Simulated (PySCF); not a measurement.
Isomers of C5H8, one conformer each; single-point electronic energies without zero-point terms and without any empirical dispersion term.

All values: B3LYP/def2-SVPD (PySCF, non-relativistic), each on one gas-phase PBE0-D3(BJ)/def2-SVP geometry that isn't relaxed in the solvent. The solvent is an IEF-PCM continuum (cavity from Bondi-type radii × 1.2). Only the electrostatic response of the medium enters.

```csv
isomer,"relative energy, gas (kJ/mol)",dipole (D)
"2-pentyne, `CC#CCC`",0.0,0.06
"spiropentane, `C1CC12CC2`",43.0,0.00
```

Q: How do the relative energies look in chloroform (ε = 4.711)?

A: 
```
                   isomer  relative energy, solvent (kJ/mol)  E(solvent) − E(gas) (kJ/mol)  dipole in solvent (D)
      2-pentyne, `CC#CCC`                                0.0                          -7.8                   0.05
spiropentane, `C1CC12CC2`                               47.5                          -3.3                   0.00
```

The order is unchanged. 2-pentyne, `CC#CCC` gains most from the continuum, and it has the largest gas-phase dipole. The gains span 4.5 kJ/mol, the gas-phase energies 43.0 kJ/mol.

Run times: 4 timed runs behind this (TDDFT B3LYP/def2-SVPD; inputs of 13 atoms) needed 34 to 57 s of wall time each, on one thread (processor not recorded).
